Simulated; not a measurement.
in.yaml

```yaml
crystal:
  periodic: [false, false, false]
  atoms:
    - {symbol: B, position_ang: [0.000000, 0.000000, 0.092525]}
    - {symbol: Mg, position_ang: [0.000000, 0.000000, -2.141051]}
    - {symbol: H, position_ang: [0.000000, 0.000000, 2.048525]}
basis:
  gaussian: {orbitals: 6-31G}
magnetization: {spin_polarized: false, initial_magnetization: 2}
correlation: {active_space: {window: {electrons: 4, orbitals: 4}, states: [{multiplicity: 3, irrep: T2g, weights: [1]}]}}
```

```sh
$ dft run in.yaml --threads 1 --pin off --events-out ev --progress --plain --max-ram 2393MiB
```

**Question.** What does the program do with this input?

**Answer.** Stopped by an error. The input was made wrong on purpose (irrep not in the group), so the run isn't a sound calculation of what was asked.
```
498 factors; integrals over basis functions are off by at most 1.3e-7 eV
mean field evaluation 1: about -6111.3727 eV, gradient 7.5e0 eV
mean field evaluation 2: about -6111.3881 eV, gradient 7.5e0 eV
mean field evaluation 4: about -6112.5199 eV, gradient 2.2e0 eV
mean field evaluation 8: about -6112.7313 eV, gradient 1.9e-3 eV
mean field evaluation 16: about -6112.7313 eV, gradient 2.7e-2 eV
mean field evaluation 32: about -6112.1440 eV, gradient 3.9e0 eV
mean field -6112.73130454 eV, -224.6387320837 hartree, gradient 9.8e-6 eV, S^2 2.000000; 3 other end points of the search recorded, 0 dependent functions left out
reference -6112.73130454 eV, -224.6387320837 hartree; 10, 8 occupied and 14, 16 virtual orbitals, 498 factors
Error: the irrep T2g is not accepted for these orbitals, which take A1, B1, B2, A2, or 1 to 4
```

Run time: the calculation behind this (3 atoms in its input) lasted 0.24 s of wall time on one thread of AMD EPYC 7B13. The host was shared, so the time is rough. The program was a development build.
